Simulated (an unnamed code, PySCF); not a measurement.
## How the cohesive energy of rock-salt MgSe moves with the method

No measured value is used here.

```json
[
 {"level (code)": "LDA (unnamed code)", "value (eV/atom)": "3.94", "cell (Å³/atom)": "19.59"},
 {"level (code)": "PBE (PySCF)", "value (eV/atom)": "3.22 ± 0.04", "cell (Å³/atom)": "21.04"},
 {"level (code)": "PBE-D3(BJ) (unnamed code)", "value (eV/atom)": "3.67", "cell (Å³/atom)": "19.94"},
 {"level (code)": "r²SCAN+rVV10 (unnamed code)", "value (eV/atom)": "[?]", "cell (Å³/atom)": "20.28"},
 {"level (code)": "r²SCAN0 (unnamed code)", "value (eV/atom)": "3.54", "cell (Å³/atom)": "20.26"},
 {"level (code)": "Hartree–Fock (PySCF)", "value (eV/atom)": "[?]", "cell (Å³/atom)": "21.42"},
 {"level (code)": "MP2 (PySCF)", "value (eV/atom)": "3.94 ± 0.1", "cell (Å³/atom)": "19.97"}
]
```

Q: What belongs in the gaps?

A: 
- r²SCAN+rVV10 (unnamed code), value (eV/atom): 3.73
- Hartree–Fock (PySCF), value (eV/atom): 2.42 ± 0.09

Free atoms are spin-polarised, in the lowest state found; at levels without +SOC their spin–orbit coupling is left out.  A ± on a computed value is a rough bar: the spread of its extrapolation, a floor set from checks against published values, or a statistical error. Each level is taken at its own relaxed cell. Cutoffs and k meshes differ between the levels. The unnamed code's density-functional and Hartree–Fock values are scalar-relativistic unless marked +SOC, with PAW data made under PBE.
